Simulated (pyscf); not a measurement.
H₃Si–C(Cl)(Cl)–Cl + H atom (H•) -> •H₂Si–C(Cl)(Cl)–Cl + hydrogen (H₂), a hydrogen abstraction (doublet surface; H–Si broken, H–H formed). Structures and frequencies: ωB97X-D3(BJ)/def2-SVP in PySCF. Energies in kcal/mol from the separated reactants.

Small-basis levels: PySCF, no dispersion term, spherical d functions. AM1 to PM7: differences of heats of formation from MOPAC, which are fitted to 298 K values and so differ in kind from electronic energies by zero-point and thermal terms. Open shells are spin-unrestricted. 

```tsv
level	barrier	reaction energy
HF/6-31G*	14.7	-4.3
PBE/6-31G*	1.1	-13.5
B3LYP/3-21G	0.3	-18.3
B3LYP/LANL2DZ	1.0	-17.3
B3LYP/6-31G*	2.2	-14.5
M06-2X/6-31G*	6.4	-12.7
B3LYP/6-311+G**	1.4	-15.0
PBE/def2-SVP	-0.1	-11.6
AM1	-6.6	-35.9
ωB97M-D3(BJ)/def2-TZVP	5.3	-9.8
```

Against the last row the barrier runs from -11.8 (AM1) to +9.5 kcal/mol (HF/6-31G*). At AM1 this geometry lies under one side, so the entry may be no barrier of that level: it is a single point on another level's saddle. ωB97M-D3(BJ)/def2-TZVP has limits of its own. H₃Si–C(Cl)(Cl)–Cl lies 129.2 kcal/mol over its isomer H₃C–Si(Cl)(Cl)–Cl (electronic energy, ωB97M-D3(BJ)/def2-TZVP). •H₂Si–C(Cl)(Cl)–Cl lies 117.7 kcal/mol over its isomer •H₂C–Si(Cl)(Cl)–Cl (electronic energy, ωB97M-D3(BJ)/def2-TZVP). One saddle was located; it need not be the lowest between these sides. The angle at the transferred H is 174°.
